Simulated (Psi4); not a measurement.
# PH (SMILES [PH]): UB3LYP/cc-pVTZ (sweep point 6)

Aim: the vertical ionisation energy of PH at UB3LYP/cc-pVTZ (sweep point 6), from 2 runs. 

The calculation is run with Psi4 1.11.

4 further runs of the same task are left out: 4 set aside as unsound or not needed.

## Step 1: The structure to begin with

PH: 2 atoms, total charge 0, spin state triplet. SMILES: `[PH]`. The coordinates come from a GFN2-xTB relaxation.

Bond lengths: P1–H2 1.399 Å.

## Step 2: A single-point energy at UB3LYP/cc-pVTZ (sweep point 6)

Input file input.inp:

```
memory 1600 MB

molecule mol {
  0 3
  P      0.000000     0.000000     0.000000
  H      0.000000     0.000000     1.399070
  symmetry c1
}

set basis cc-pVTZ
set reference uks
set puream true
set scf_type pk
set dft_radial_points 99
set dft_spherical_points 590
set maxiter 150

energy('b3lyp')
```

Command:

```bash
$ psi4 input.inp input.out -n 1
```

input.out:

```text
[...]
  Running in c1 symmetry.
[...]
  Nuclear repulsion =    5.673524669995068
[...]
  Multiplicity = 3
[...]
  Nalpha       = 9
  Nbeta        = 7
[...]
    Number of basis functions: 48
[...]
   @UKS iter   1:  -341.88592314084184   -3.30586e-01   5.08799e-03 DIIS/ADIIS
[...]
   @UKS iter   7:  -341.90954128986908   -2.98059e-08   6.21760e-07 DIIS
[...]
   @S^2 Observed:                2.006087941E+00
[...]
    Orbital Energies [Eh]
    ---------------------
    Alpha Occupied:
       1A    -77.116241     2A     -6.577359     3A     -4.742752
       4A     -4.742752     5A     -4.734352     6A     -0.627198
       7A     -0.351641     8A     -0.256289     9A     -0.256289
    Alpha Virtual:
      10A      0.030754    11A      0.160752    12A      0.251648
      13A      0.251648    14A      0.257939    15A      0.257939
      16A      0.262624    17A      0.262624    18A      0.264897
      19A      0.384395    20A      0.559448    21A      0.808773
      22A      0.808773    23A      1.058823    24A      1.220243
      25A      1.220243    26A      1.221035    27A      1.221035
[...]
  @UKS Final Energy:  -341.90954128986908
   => Energetics <=
    Nuclear Repulsion Energy =              5.6735246699950679
    One-Electron Energy =                -483.4975557331086407
    Two-Electron Energy =                 154.8956017457369114
    DFT Exchange-Correlation Energy =     -18.9811119724924104
    Empirical Dispersion Energy =           0.0000000000000000
    VV10 Nonlocal Energy =                  0.0000000000000000
    Total Energy =                       -341.9095412898690256
[...]
 Multipole Moments:
 ------------------------------------------------------------------------------------
     Multipole            Electronic (a.u.)      Nuclear  (a.u.)        Total (a.u.)
 ------------------------------------------------------------------------------------
 L = 1.  Multiply by 2.5417464519 to convert [e a0] to [Debye]
 Dipole X            :         -0.0000000            0.0000000           -0.0000000
 Dipole Y            :         -0.0000000            0.0000000           -0.0000000
 Dipole Z            :         -1.1184809            1.3108184            0.1923375
 Magnitude           :                                                    0.1923375
[...]
```

It took 5.7 s on 1 thread of Intel Xeon Platinum 8488C (Sapphire Rapids), shared host; peak memory 0.56 GiB.

## Step 3: The doublet cation, same level

Input file input.inp:

```
memory 1600 mb

molecule m {
  1 2
  P      0.000000     0.000000     0.000000
  H      0.000000     0.000000     1.399070
  symmetry c1
}

set globals {
  reference uks
  puream true
  scf_type pk
  dft_radial_points 99
  dft_spherical_points 590
  maxiter 150
}

energy("b3lyp/cc-pVTZ")
```

Command:

```bash
$ psi4 -i input.inp -o input.out -n 1
```

input.out:

```text
[...]
  Running in c1 symmetry.
[...]
  Nuclear repulsion =    5.673524669995068
[...]
  Multiplicity = 2
[...]
  Nalpha       = 8
  Nbeta        = 7
[...]
    Number of basis functions: 48
[...]
   @UKS iter   1:  -341.52620722793790    2.91302e-02   3.21049e-03 ADIIS/DIIS
[...]
   @UKS iter   6:  -341.53577396462401   -6.48883e-08   8.97630e-07 DIIS
[...]
   @S^2 Observed:                7.544033012E-01
[...]
    Orbital Energies [Eh]
    ---------------------
    Alpha Occupied:
       1A    -77.515909     2A     -6.967781     3A     -5.136486
       4A     -5.131483     5A     -5.121383     6A     -0.949119
       7A     -0.663359     8A     -0.573230
    Alpha Virtual:
       9A     -0.490039    10A     -0.235041    11A     -0.084603
      12A     -0.045583    13A     -0.039533    14A     -0.034240
      15A     -0.028591    16A      0.010677    17A      0.013994
      18A      0.018763    19A      0.147806    20A      0.280032
      21A      0.531507    22A      0.533101    23A      0.778293
      24A      0.893288    25A      0.896556    26A      0.897374
[...]
  @UKS Final Energy:  -341.53577396462401
   => Energetics <=
    Nuclear Repulsion Energy =              5.6735246699950679
    One-Electron Energy =                -477.6108414826521766
    Two-Electron Energy =                 149.1412537434594583
    DFT Exchange-Correlation Energy =     -18.7397108954264162
    Empirical Dispersion Energy =           0.0000000000000000
    VV10 Nonlocal Energy =                  0.0000000000000000
    Total Energy =                       -341.5357739646240702
[...]
 Multipole Moments:
 ------------------------------------------------------------------------------------
     Multipole            Electronic (a.u.)      Nuclear  (a.u.)        Total (a.u.)
 ------------------------------------------------------------------------------------
 L = 1.  Multiply by 2.5417464519 to convert [e a0] to [Debye]
 Dipole X            :          0.0000000            0.0000000            0.0000000
 Dipole Y            :          0.0000000            0.0000000            0.0000000
 Dipole Z            :         -0.9659617            1.3108184            0.3448567
 Magnitude           :                                                    0.3448567
[...]
```

Run time: 5.4 s. Hardware: 1 thread of Intel Xeon Platinum 8488C (Sapphire Rapids), shared host; peak memory 0.56 GiB.

## Step 4: Outcome

Level: UB3LYP/cc-pVTZ (sweep point 6).

```
                                          quantity          value
                          triplet PH: total energy  -341.90954 Eh
                         triplet PH: dipole moment         0.49 D
    triplet PH: HOMO energy (highest over α and β)       -6.97 eV
     triplet PH: LUMO energy (lowest over α and β)       -3.30 eV
                                  triplet PH: ⟨S²⟩          2.006
                      doublet cation: total energy  -341.53577 Eh
doublet cation: HOMO energy (highest over α and β)      -15.60 eV
 doublet cation: LUMO energy (lowest over α and β)      -13.33 eV
                              doublet cation: ⟨S²⟩          0.754
vertical ionisation energy (to the doublet cation)      10.171 eV
```

In words: Removing an electron at fixed nuclei costs 10.17 eV (235 kcal/mol).
